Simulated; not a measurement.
Candidate structures of SiC, relaxed level by level: 3C-SiC; SiC (P6₃mc, No. 186, 12 atoms in the cell); SiC (model structure, P6₂22, No. 180, 6 atoms in the cell); SiC (model structure, started from the CsCl type, Pm-3m, No. 221, 2 atoms in the cell). Levels: LDA (plane waves, PAW), PBE (PAW), PBEsol (plane waves, PAW), r²SCAN (plane waves, PAW).

Task: Rank the structures in energy at 0 K, level by level.

Result: Lowest: LDA, SiC (P6₃mc, No. 186, 12 atoms in the cell) (within 10 meV/atom of 3C-SiC, too close to call); PBE, SiC (P6₃mc, No. 186, 12 atoms in the cell) (within 10 meV/atom of 3C-SiC, too close to call); PBEsol, SiC (P6₃mc, No. 186, 12 atoms in the cell) (within 10 meV/atom of 3C-SiC, too close to call); r²SCAN, SiC (P6₃mc, No. 186, 12 atoms in the cell) (within 10 meV/atom of 3C-SiC, too close to call). Energies above the lowest of these candidates, meV/atom:

| structure | LDA | PBE | PBEsol | r²SCAN |
|---|---|---|---|---|
| SiC (P6₃mc, No. 186, 12 atoms in the cell) | 0 | 0 | 0 | 0 |
| 3C-SiC | 1 | 1 | 1 | 0 |
| SiC (model structure, P6₂22, No. 180, 6 atoms in the cell) | 547 | 566 | 532 | 641 |
| SiC (model structure, started from the CsCl type, Pm-3m, No. 221, 2 atoms in the cell) | 2076 | 2075 | 1996 | 2341 |

Started from a published cell: SiC (P6₃mc), the 6H polytype. 3C-SiC started from the zincblende prototype.

Static-lattice energies; unlike cells have unlike k meshes, which leaves some meV/atom of uncertainty, and other structures than these can lie lower.

Note: the relaxation could not lower the start's symmetry, so the cell can be a saddle point above a distorted one.

A model structure was made by putting elements into a prototype or built by hand; it is no filed structure, need not be a known phase, and can be a saddle point held by its symmetry.
